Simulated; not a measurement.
Molecular dynamics of CH5FSi

input.yaml

```yaml
crystal:
  periodic: [false, false, false]
  atoms:
    - { symbol: Si, position_ang: [0.307427, -0.014013, -0.479255] }
    - { symbol: F, position_ang: [0.649323, 0.024646, 1.486324] }
    - { symbol: H, position_ang: [1.485731, 0.014717, 0.715779] }
    - { symbol: H, position_ang: [-0.603336, 1.180435, -0.593709] }
    - { symbol: C, position_ang: [-0.827345, -1.511322, -0.650862] }
    - { symbol: H, position_ang: [-0.840382, -2.019362, 0.328803] }
    - { symbol: H, position_ang: [-1.861496, -1.260151, -0.925461] }
    - { symbol: H, position_ang: [-0.426122, -2.234952, -1.377019] }
basis:
  gaussian: { orbitals: def2-SVP }
hamiltonian:
  xc: pbe0
md:
  timestep: 0.5
  n_steps: 200
  ensemble: nve
  temperature: 300.0
  initial_velocities: maxwell_boltzmann
  seed: 2513
```

Command:

```bash
$ dft run input.yaml --threads 1 --pin off --max-ram 2048MiB --backend cpu --events-out ev --progress --plain --runs-dir out
```

It starts at the highest image of a converged band. Of that band: Neighbouring images differ by up to 1.8 eV, so the band resolves the path poorly. A vibrational analysis at the climbing image gives 2 clearly imaginary modes (1088i, 135i cm⁻¹): a point of higher order, so a lower path passes nearby.

Output, in part (one step line in 7, the closing report, with atoms numbered from 0):

```
md step     0: t =     0.00 fs  T =   300.0 K  F+E_penalty+E_count = -11698.24058881 eV  E_kin = 0.232668 eV  conserved = -11698.00792081 eV  (25 SCF iters)
md step     7: t =     3.50 fs  T =   166.4 K  F+E_penalty+E_count = -11698.13608041 eV  E_kin = 0.129073 eV  conserved = -11698.00700735 eV  (29 SCF iters)
md step    14: t =     7.00 fs  T =   174.1 K  F+E_penalty+E_count = -11698.14151549 eV  E_kin = 0.134992 eV  conserved = -11698.00652355 eV  (29 SCF iters)
md step    21: t =    10.50 fs  T =   711.0 K  F+E_penalty+E_count = -11698.55836525 eV  E_kin = 0.551413 eV  conserved = -11698.00695196 eV  (28 SCF iters)
md step    28: t =    14.00 fs  T =  1875.4 K  F+E_penalty+E_count = -11699.46150448 eV  E_kin = 1.454447 eV  conserved = -11698.00705780 eV  (28 SCF iters)
md step    35: t =    17.50 fs  T =  3289.9 K  F+E_penalty+E_count = -11700.56110363 eV  E_kin = 2.551536 eV  conserved = -11698.00956762 eV  (27 SCF iters)
md step    42: t =    21.00 fs  T =  3602.5 K  F+E_penalty+E_count = -11700.80352483 eV  E_kin = 2.793925 eV  conserved = -11698.00960014 eV  (24 SCF iters)
md step    49: t =    24.50 fs  T =  3016.8 K  F+E_penalty+E_count = -11700.34817859 eV  E_kin = 2.339696 eV  conserved = -11698.00848250 eV  (26 SCF iters)
md step    56: t =    28.00 fs  T =  2194.4 K  F+E_penalty+E_count = -11699.71000890 eV  E_kin = 1.701918 eV  conserved = -11698.00809089 eV  (24 SCF iters)
md step    63: t =    31.50 fs  T =  1660.5 K  F+E_penalty+E_count = -11699.29693459 eV  E_kin = 1.287794 eV  conserved = -11698.00914072 eV  (24 SCF iters)
md step    70: t =    35.00 fs  T =  1520.1 K  F+E_penalty+E_count = -11699.18448646 eV  E_kin = 1.178956 eV  conserved = -11698.00553004 eV  (24 SCF iters)
md step    77: t =    38.50 fs  T =  2691.7 K  F+E_penalty+E_count = -11700.09913872 eV  E_kin = 2.087605 eV  conserved = -11698.01153400 eV  (24 SCF iters)
md step    84: t =    42.00 fs  T =  2268.6 K  F+E_penalty+E_count = -11699.76748825 eV  E_kin = 1.759406 eV  conserved = -11698.00808244 eV  (27 SCF iters)
md step    91: t =    45.50 fs  T =  2260.7 K  F+E_penalty+E_count = -11699.75972292 eV  E_kin = 1.753313 eV  conserved = -11698.00640950 eV  (27 SCF iters)
md step    98: t =    49.00 fs  T =  3440.6 K  F+E_penalty+E_count = -11700.67982283 eV  E_kin = 2.668369 eV  conserved = -11698.01145339 eV  (28 SCF iters)
md step   105: t =    52.50 fs  T =  2766.4 K  F+E_penalty+E_count = -11700.15154369 eV  E_kin = 2.145509 eV  conserved = -11698.00603461 eV  (26 SCF iters)
md step   112: t =    56.00 fs  T =  2576.1 K  F+E_penalty+E_count = -11700.00802788 eV  E_kin = 1.997916 eV  conserved = -11698.01011140 eV  (27 SCF iters)
md step   119: t =    59.50 fs  T =  1812.3 K  F+E_penalty+E_count = -11699.41393823 eV  E_kin = 1.405583 eV  conserved = -11698.00835525 eV  (27 SCF iters)
md step   126: t =    63.00 fs  T =  1427.5 K  F+E_penalty+E_count = -11699.11346832 eV  E_kin = 1.107089 eV  conserved = -11698.00637913 eV  (28 SCF iters)
md step   133: t =    66.50 fs  T =  2169.2 K  F+E_penalty+E_count = -11699.69204666 eV  E_kin = 1.682337 eV  conserved = -11698.00970929 eV  (24 SCF iters)
md step   140: t =    70.00 fs  T =  2475.1 K  F+E_penalty+E_count = -11699.92847448 eV  E_kin = 1.919580 eV  conserved = -11698.00889447 eV  (24 SCF iters)
md step   147: t =    73.50 fs  T =  2896.7 K  F+E_penalty+E_count = -11700.25439998 eV  E_kin = 2.246578 eV  conserved = -11698.00782190 eV  (23 SCF iters)
md step   154: t =    77.00 fs  T =  3737.6 K  F+E_penalty+E_count = -11700.90841113 eV  E_kin = 2.898759 eV  conserved = -11698.00965195 eV  (24 SCF iters)
md step   161: t =    80.50 fs  T =  3410.2 K  F+E_penalty+E_count = -11700.65664184 eV  E_kin = 2.644804 eV  conserved = -11698.01183780 eV  (28 SCF iters)
md step   168: t =    84.00 fs  T =  1428.7 K  F+E_penalty+E_count = -11699.11294887 eV  E_kin = 1.108035 eV  conserved = -11698.00491367 eV  (27 SCF iters)
md step   175: t =    87.50 fs  T =  1662.7 K  F+E_penalty+E_count = -11699.29811001 eV  E_kin = 1.289510 eV  conserved = -11698.00859959 eV  (27 SCF iters)
md step   182: t =    91.00 fs  T =  2660.1 K  F+E_penalty+E_count = -11700.07267102 eV  E_kin = 2.063082 eV  conserved = -11698.00958927 eV  (27 SCF iters)
md step   189: t =    94.50 fs  T =  3309.7 K  F+E_penalty+E_count = -11700.57710714 eV  E_kin = 2.566877 eV  conserved = -11698.01023002 eV  (27 SCF iters)
md step   196: t =    98.00 fs  T =  2622.4 K  F+E_penalty+E_count = -11700.04187113 eV  E_kin = 2.033798 eV  conserved = -11698.00807304 eV  (27 SCF iters)
md step   200: t =   100.00 fs  T =  2481.4 K  F+E_penalty+E_count = -11699.93167696 eV  E_kin = 1.924474 eV  conserved = -11698.00720247 eV  (25 SCF iters)
Total energy: -11699.93169971 eV, -429.9645594658 hartree
Atom 0 at     0.245784     0.068138    -0.318566 Å, force    -1.269575     1.460212     0.853875 eV/Å
Atom 1 at     0.647974    -0.125879     1.384502 Å, force    -1.164616     0.991396    -2.793465 eV/Å
Atom 2 at     1.418380    -0.193182    -0.955182 Å, force     2.973632    -0.719334    -1.171233 eV/Å
Atom 3 at     0.052649     1.597441    -1.159360 Å, force    -0.380757    -1.936637     2.031848 eV/Å
Atom 4 at    -0.752301    -1.490564    -0.690921 Å, force    -1.286562     2.124569     2.938505 eV/Å
Atom 5 at    -1.834995    -1.559750    -0.587010 Å, force    -0.567548     0.758384     0.204107 eV/Å
Atom 6 at    -0.611320    -2.062748    -1.554291 Å, force     1.469272    -1.181159    -1.445948 eV/Å
Atom 7 at    -0.421588    -1.800274     0.323525 Å, force     0.226154    -1.497430    -0.617690 eV/Å
Dipole moment:    -0.263652    -0.107578    -0.278799 e Å
```

The run went to its last step. The conserved energy stayed within 0.59 meV per atom of its start (net change 0.09 meV per atom), so the integration is sound. The kinetic energy rose, since the run started high on the potential surface and went downhill. A run of 0.1 ps of so small a system gives no equilibrium averages. The orbitals stay closed-shell, which can raise the energy where a bond breaks towards radicals; this wasn't checked here.

Between its relaxed ends the band would form F2–H3 and break Si1–F2, Si1–H3. These pairs go: F2–H3 1.14 → 2.46 Å, Si1–F2 2.00 → 1.76 Å, Si1–H3 1.68 → 1.36 Å. In the last frame they stand as before the step (other bonds may differ from the relaxed reactants and products). It ends as one piece, CH5FSi. Pairs count as bonded within 1.25 times the sum of covalent radii (0.12 Å more for H–H).

Last frame:

```xyz
8
Properties=species:S:1:pos:R:3
Si 0.246 0.068 -0.319
F 0.648 -0.126 1.385
H 1.418 -0.193 -0.955
H 0.053 1.597 -1.159
C -0.752 -1.491 -0.691
H -1.835 -1.560 -0.587
H -0.611 -2.063 -1.554
H -0.422 -1.800 0.324
```

Run time: 3.5 min on 1 thread of Intel(R) Xeon(R) 6975P-C (Granite Rapids) (shared host), peak memory 0.14 GiB.
